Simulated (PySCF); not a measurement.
# C4H6NO+: a tour of settings, part 2 of 2

PySCF 2.14.0. Atoms count from 0.

## (5) Indirect couplings: KT2/def2-SVPD

Job settings and geometry (Å):

```
{"job": {"kind": "j", "xc": "KT2", "basis": "def2-SVPD", "scf": {"conv": 1e-11, "damp": 0.2}}, "charge": 1, "multiplicity": 1}
C     -2.377943    -0.378865     0.331177
N     -1.086679    -0.255285    -0.116188
C     -0.013702    -0.163648    -0.521191
C      1.343584     0.016211    -0.841684
C      2.147340     0.618312     0.353800
O      1.683876     0.900186     1.402978
H     -2.627185    -1.436489     0.443152
H     -2.468258     0.121009     1.299182
H     -3.061732     0.083965    -0.383941
H      1.805393    -0.940800    -1.111550
H      1.451664     0.692682    -1.697598
H      3.204841     0.742036     0.080613
```

Level: KT2/def2-SVPD indirect spin-spin coupling, non-relativistic, gas phase.

Log:

```text
damping 0.20 in the first 6 cycles
final grid: 99264 points
cycle   1  E = -290.0495847388  dE =  1.182e+00  |g| = 8.388e-01  |ddm| = 6.668e+00
cycle   2  E = -289.0473349387  dE =  1.002e+00  |g| = 2.183e+00  |ddm| = 4.729e+00
cycle   3  E = -288.3535306669  dE =  6.938e-01  |g| = 2.866e+00  |ddm| = 5.824e+00
cycle   4  E = -279.7426033920  dE =  8.611e+00  |g| = 4.098e+00  |ddm| = 9.481e+00
cycle   5  E = -215.8318870873  dE =  6.391e+01  |g| = 1.279e+01  |ddm| = 1.783e+01
cycle   6  E = -220.5653031767  dE = -4.733e+00  |g| = 1.006e+01  |ddm| = 8.644e+01
cycle   7  E = -142.9002763349  dE =  7.767e+01  |g| = 1.645e+01  |ddm| = 1.022e+02
cycle   8  E = -235.0852227795  dE = -9.218e+01  |g| = 7.772e+00  |ddm| = 1.093e+02
cycle   9  E = -215.7012814673  dE =  1.938e+01  |g| = 1.030e+01  |ddm| = 1.049e+02
cycle  10  E = -285.1387716960  dE = -6.944e+01  |g| = 3.734e+00  |ddm| = 2.469e+01
cycle  11  E = -285.8373217522  dE = -6.986e-01  |g| = 4.272e+00  |ddm| = 1.133e+01
cycle  12  E = -286.8366910137  dE = -9.994e-01  |g| = 2.700e+00  |ddm| = 6.603e+00
cycle  13  E = -288.5767529549  dE = -1.740e+00  |g| = 1.906e+00  |ddm| = 2.202e+00
cycle  14  E = -290.0050687837  dE = -1.428e+00  |g| = 8.261e-01  |ddm| = 2.185e+00
cycle  15  E = -290.0713602319  dE = -6.629e-02  |g| = 6.903e-01  |ddm| = 2.034e+00
cycle  16  E = -290.1620178205  dE = -9.066e-02  |g| = 4.042e-01  |ddm| = 1.015e+00
cycle  17  E = -290.1925398662  dE = -3.052e-02  |g| = 1.917e-01  |ddm| = 6.734e-01
cycle  18  E = -290.2016530029  dE = -9.113e-03  |g| = 3.872e-02  |ddm| = 3.294e-01
cycle  19  E = -290.2020401927  dE = -3.872e-04  |g| = 1.121e-02  |ddm| = 7.029e-02
cycle  20  E = -290.2020745447  dE = -3.435e-05  |g| = 3.445e-03  |ddm| = 2.335e-02
cycle  21  E = -290.2020774575  dE = -2.913e-06  |g| = 3.632e-04  |ddm| = 4.823e-03
cycle  22  E = -290.2020774897  dE = -3.219e-08  |g| = 1.013e-04  |ddm| = 1.046e-03
cycle  23  E = -290.2020774921  dE = -2.442e-09  |g| = 2.680e-05  |ddm| = 2.459e-04
cycle  24  E = -290.2020774923  dE = -1.742e-10  |g| = 7.426e-06  |ddm| = 5.362e-05
cycle  25  E = -290.2020774923  dE = -1.182e-11  |g| = 1.995e-06  |ddm| = 1.343e-05
cycle  26  E = -290.2020774923  dE = -1.364e-12  |g| = 1.616e-06  |ddm| = 5.332e-06
converged SCF energy = -290.2020774923

Indirect spin-spin couplings (Hz)
  i      j    bonds     total        FC       PSO       DSO        SD
  0 C    1 N    1    -34.060   -34.851     0.939    -0.093    -0.055
  0 C    2 C    2      5.085     5.622    -0.323    -0.214         -
  0 C    3 C    3      1.183     1.272     0.001    -0.089         -
  0 C    4 C    4     -0.995    -0.940    -0.002    -0.053         -
  0 C    6 H    1    190.219   189.207     0.381     0.630         -
  0 C    7 H    1    189.226   188.217     0.376     0.633         -
  0 C    8 H    1    190.456   189.445     0.381     0.630         -
  0 C    9 H    4     -1.958    -1.870     0.210    -0.299         -
  0 C   10 H    4     -1.954    -1.866     0.211    -0.299         -
  0 C   11 H    5     -0.640    -0.551     0.192    -0.280         -
  1 N    2 C    1   -133.227  -125.590    -1.923    -0.066    -5.648
  1 N    3 C    2      1.938     1.874     0.159     0.055    -0.150
  1 N    4 C    3     -2.441    -2.589     0.210     0.019    -0.081
  1 N    6 H    2      9.934     9.950    -0.023     0.071    -0.065
  1 N    7 H    2      9.511     9.526    -0.008     0.063    -0.070
  1 N    8 H    2      9.995    10.009    -0.025     0.073    -0.063
  1 N    9 H    3     -6.002    -5.987    -0.244     0.175     0.054
  1 N   10 H    3     -6.008    -5.991    -0.248     0.176     0.055
  1 N   11 H    4     -2.494    -2.576    -0.109     0.158     0.033
  2 C    3 C    1    147.965   149.911    -2.206     0.260         -
  2 C    4 C    2    -11.436   -11.445    -0.044     0.053         -
  2 C    5 O    3     -0.496    -0.949     0.468    -0.016         -
  2 C    6 H    3     11.819    11.851     0.500    -0.532         -
  2 C    7 H    3     13.763    13.792     0.514    -0.542         -
  2 C    8 H    3     11.476    11.513     0.493    -0.529         -
  2 C    9 H    2    -16.121   -15.879    -0.173    -0.069         -
  2 C   10 H    2    -16.177   -15.935    -0.172    -0.070         -
  2 C   11 H    3     11.248    11.300     0.333    -0.386         -
  3 C    4 C    1     42.191    43.025    -1.084     0.250         -
  3 C    5 O    2     -4.863    -6.747     1.844     0.040         -
  3 C    6 H    4     -2.920    -2.830     0.174    -0.263         -
  3 C    7 H    4     -2.756    -2.669     0.170    -0.257         -
  3 C    8 H    4     -2.916    -2.827     0.177    -0.266         -
  3 C    9 H    1    179.883   178.387     0.664     0.832         -
  3 C   10 H    1    180.091   178.596     0.662     0.832         -
  3 C   11 H    2     47.689    47.865    -0.056    -0.121         -
  4 C    5 O    1      4.552   -10.021    14.624    -0.051         -
  4 C    6 H    5      0.881     0.969     0.109    -0.197         -
  4 C    7 H    5      3.907     3.998     0.039    -0.130         -
  4 C    8 H    5      1.849     1.939     0.124    -0.214         -
  4 C    9 H    2     -9.855    -9.761    -0.118     0.024         -
  4 C   10 H    2     -9.863    -9.774    -0.113     0.023         -
  4 C   11 H    1    269.624   269.424    -0.759     0.959         -
  5 O    9 H    3     -4.116    -4.774     0.389     0.269         -
  5 O   10 H    3     -4.137    -4.784     0.379     0.268         -
  5 O   11 H    2     -0.528    -3.095     2.111     0.456         -
  6 H    7 H    2    -19.877   -19.213     2.197    -2.861         -
  6 H    8 H    2    -19.656   -18.987     2.220    -2.889         -
  6 H    9 H    5      7.321     7.505     0.427    -0.611         -
  6 H   10 H    5      2.915     3.236     0.821    -1.141         -
  6 H   11 H    6     -0.188     0.084     0.682    -0.954         -
  7 H    8 H    2    -19.837   -19.170     2.202    -2.870         -
  7 H    9 H    5      2.786     3.103     0.808    -1.124         -
  7 H   10 H    5      1.030     1.323     0.746    -1.039         -
  7 H   11 H    6      2.210     2.483     0.621    -0.895         -
  8 H    9 H    5      1.125     1.423     0.765    -1.062         -
  8 H   10 H    5      7.262     7.449     0.437    -0.624         -
  8 H   11 H    6      0.481     0.758     0.701    -0.978         -
  9 H   10 H    2    -21.179   -20.809     1.944    -2.314         -
  9 H   11 H    3     -0.351    -0.352     0.319    -0.317         -
 10 H   11 H    3     -0.372    -0.366     0.333    -0.339         -
```

Wall time 64 s (1 thread of Intel Xeon Platinum 8259CL at 2.50GHz, shared host); peak memory 0.5 GiB.

The basis is not made for couplings: without tight functions at the nuclei these values are rough.

This run: J(C4,H11) 269.6 Hz, J(C0,H6) 190.0 Hz, J(C3,H9) 180.0 Hz (means over like pairs).

## (6) Ultraviolet spectrum: LC-wPBE/pcJ-1

Settings changed since step 5:

```diff
@@ -1,2 +1,2 @@
-{"job": {"kind": "j", "xc": "KT2", "basis": "def2-SVPD", "scf": {"conv": 1e-11, "damp": 0.2}}, "charge": 1, "multiplicity": 1}
+{"job": {"kind": "uv", "xc": "LC-wPBE", "basis": "pcJ-1", "nstates": 3, "ntriplets": 5, "tda": true, "grid": 0, "scf": {"max_cycle": 63}}, "charge": 1, "multiplicity": 1}
 C     -2.377943    -0.378865     0.331177
```

Level: TDA LC-wPBE/pcJ-1, vertical, gas phase, core orbitals frozen in the response.

Log:

```text
final grid: 10216 points
cycle   1  E = -285.2679061536  dE =  1.587e+00  |g| = 9.234e-01  |ddm| = 2.799e+00
cycle   2  E = -285.1426448926  dE =  1.253e-01  |g| = 1.359e+00  |ddm| = 1.666e+00
cycle   3  E = -285.4580637184  dE = -3.154e-01  |g| = 8.839e-02  |ddm| = 9.793e-01
cycle   4  E = -285.4596492973  dE = -1.586e-03  |g| = 4.774e-02  |ddm| = 9.290e-02
cycle   5  E = -285.4600551562  dE = -4.059e-04  |g| = 2.410e-02  |ddm| = 4.253e-02
cycle   6  E = -285.4601729129  dE = -1.178e-04  |g| = 4.641e-03  |ddm| = 1.665e-02
cycle   7  E = -285.4601837184  dE = -1.081e-05  |g| = 1.412e-03  |ddm| = 1.014e-02
cycle   8  E = -285.4601848004  dE = -1.082e-06  |g| = 4.312e-04  |ddm| = 3.641e-03
cycle   9  E = -285.4601848932  dE = -9.280e-08  |g| = 1.292e-04  |ddm| = 1.080e-03
cycle  10  E = -285.4601849023  dE = -9.069e-09  |g| = 2.486e-05  |ddm| = 3.147e-04
cycle  11  E = -285.4601849029  dE = -6.422e-10  |g| = 8.453e-06  |ddm| = 8.649e-05
converged SCF energy = -285.4601849029

Static polarisability (au): isotropic 47.497, principal 30.319 42.128 70.045

Singlet excitations
state   eV       nm        f      main configurations
  1   4.6443    267.0   0.00021   H->L+2 0.91
  2   6.4066    193.5   0.13413   H->L 0.96
  3   6.5536    189.2   0.00010   H->L+1 0.87

Triplet excitations (Tamm-Dancoff, eV): 3.9348 5.7889 6.2841 6.3515 6.3995
```

Run time: 36 s. Hardware: 1 thread of Intel Xeon Platinum 8259CL at 2.50GHz, shared host; peak memory 0.82 GiB.

The run ended normally, but its values are not to be used for the molecule: grid level 0 is too coarse. Its HOMO lies at -15.37 eV, against -12.74 eV in step 3 (PBE0/def2-SVPD), a different level, so the two don't compare directly.

## (7) Side by side: spin-spin couplings

Couplings (Hz), each a mean over the pairs like the one named, with basis size and wall time:

```csv
run,C4–H11,C0–H6,C3–H9,C2–C3,N1–C2,C3–H11,C3–C4,functions,time
PBE0/pcJ-1 in cyclohexane,215.3,146.8,141.1,77.8,-78.8,38.1,22.7,222,50 s
KT2/def2-SVPD,269.6,190.0,180.0,148.0,-133.2,47.7,42.2,171,64 s
```

## (8) Outcome

This closing draws on all 2 parts.

```
                                                              quantity                                            value
                                13C shifts against TMS (PBE0/pcSseg-1)                     181.5, 116.2, 30.4, 24.9 ppm
1H shifts against TMS (PBE0/pcSseg-1, means over atoms taken as alike)                             9.42, 4.34, 4.31 ppm
                                15N shifts against NH3 (PBE0/pcSseg-1)                                        184.4 ppm
                                17O shifts against H2O (PBE0/pcSseg-1)                                        697.4 ppm
                                       lowest singlet (PBE0/def2-SVPD)                      4.57 eV (271 nm), f = 0.000
                              brightest single state of those computed                      state 2, 5.34 eV, f = 0.098
                                                        lowest triplet                                          3.92 eV
                            largest coupling of the table (PBE0/pcJ-1)                         1J(C,H) C4–H11, 215.3 Hz
                              range of J(C4,H11), mean over like pairs                                215.3 to 269.6 Hz
                                         property runs in this session  5, of which 0 failed and 1 gave unsound results
```

What this shows: Single values in the summary come from the first sound run of each kind (PBE0/pcSseg-1; PBE0/def2-SVPD; PBE0/pcJ-1), which need not be the best level. At PBE0/pcSseg-1: Shielding is most anisotropic at O5 (span 1313 ppm, paramagnetic term -764 ppm). The first singlet state (HOMO→LUMO+2 0.69, HOMO→LUMO+1 0.30) lies at 4.57 eV and is dark; of the 6 states computed, the strongest absorption comes from state 2 at 5.34 eV. The lowest triplet lies 0.65 eV below the lowest singlet (triplets in Tamm-Dancoff, singlets in full TDDFT). In the run at PBE0/pcJ-1, the largest coupling of the table is C4–H11, 215.3 Hz, of which the Fermi-contact term gives 215.3 Hz. Couplings across rotatable bonds belong to this one conformer; where others are populated, the observed values are averages. The coupling C4–H11, as a mean over pairs of its kind, runs from 215.3 Hz (PBE0/pcJ-1 in cyclohexane) to 269.6 Hz (KT2/def2-SVPD). Couplings from bases without tight functions are rough.
